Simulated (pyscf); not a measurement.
A first-order saddle from PySCF, ωB97X-D3(BJ)/def2-SVP:

```xyz
13

F     -0.5398    -1.2417     1.3898
Si    -0.7094    -1.3199    -0.1988
F      0.3042    -2.3717    -0.8352
F     -2.2004    -1.8059    -0.5176
C     -0.3459     0.3986    -0.8428
F      1.2569     0.4149    -0.2098
F     -0.1876     0.5394    -2.1441
O     -0.9345     1.4778    -0.3175
Si    -1.1276     1.9776     1.2431
F     -2.1750     1.0215     1.9689
F     -1.7187     3.4495     1.1630
F      0.2403     1.9817     2.0470
H      2.4815     0.5717     0.2162
```
Charge 0, spin multiplicity 2.

Surface: doublet, charge 0. Lowest wavenumbers (cm⁻¹): 1941i, 8, 29, 80, 94.

### Question
Which two sides does it connect, and which bonds change?

### Answer
F–C(F)(O–Si(F)(F)–F)–Si(F)(F)–F + H atom (H•) ⇌ F–C•(O–Si(F)(F)–F)–Si(F)(F)–F + hydrogen fluoride (HF), an atom transfer read from left to right: C–F broken and F–H formed. At ωB97M-D3(BJ)/def2-TZVP it lies +136.7 kJ/mol from the left side and +232.1 kJ/mol from the right (each side as separated species at their lowest minima found). On the product side the descent ends in a complex, 17.6 kJ/mol under the separated species and 258.8 kJ/mol under the saddle at ωB97X-D3(BJ)/def2-TZVP. At ωB97X-D3(BJ) the barrier from the zero used here is 145.3 kJ/mol. One saddle was located; it need not be the lowest between these sides. The angle at the transferred F is 173°.
